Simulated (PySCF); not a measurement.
## `C#CCCC`, C₅H₈

Cartesian coordinates in Å; atom numbers follow the order of the lines, from 1:
```xyz
13

C     2.9690    0.1175   -0.4322
C     1.7979   -0.1367   -0.5063
C     0.3749   -0.4179   -0.5715
C    -0.4427    0.3741    0.4492
C    -1.9219    0.0458    0.3698
H     4.0088    0.3350   -0.3740
H     0.0117   -0.1978   -1.5818
H     0.2141   -1.4912   -0.4171
H    -0.0591    0.1606    1.4507
H    -0.2807    1.4422    0.2787
H    -2.1082   -1.0052    0.6073
H    -2.4998    0.6516    1.0704
H    -2.3154    0.2323   -0.6334
```

The calculation used TDDFT CAM-B3LYP/def2-TZVPD excited states, vertical, gas phase (PySCF 2.14.0). Geometry: PBE0-D3(BJ)/def2-TZVP.

Singlets 6 and 7 lie within 0.01 eV of each other, so their separate moments and overlaps can depend on how they mix.

How strongly do the lowest singlets absorb one photon, and two photons of half the energy?

δ for parallel linear polarisation; σ at the peak of a Lorentzian of half width 0.1 eV, single beam; Ω is circular over linear.
```tsv
state	E (eV)	f	photon λ (nm)	δ (au)	σ (GM)	Ω	main
S1	6.57	0.000	377	0.22	0.00	1.50	HOMO→LUMO+5 0.43, HOMO−1→LUMO+4 0.15
S2	6.81	0.004	364	3.69	0.06	1.30	HOMO−1→LUMO+5 0.30, HOMO→LUMO+4 0.24
S3	6.83	0.000	363	2.04	0.04	1.50	HOMO−1→LUMO+4 0.37, HOMO−1→LUMO+6 0.27
S4	7.16	0.034	346	22.6	0.42	1.50	HOMO→LUMO 0.57, HOMO→LUMO+1 0.28
S5	7.18	0.038	345	24.4	0.46	0.94	HOMO−1→LUMO 0.61, HOMO−1→LUMO+1 0.26
S6	7.94	0.015	312	14.8	0.34	1.50	HOMO→LUMO+1 0.28, HOMO→LUMO+3 0.23
```

Among these, the strongest one-photon state is S5, the strongest two-photon state S5, with a dipole change of 0.8 D (relaxed, norm of the difference vector).

Timing: the PySCF run behind this (13 atoms in its input) needed 40 s (wall time) on one thread of Arm Neoverse V2. The host was shared with other jobs, which can slow a run.
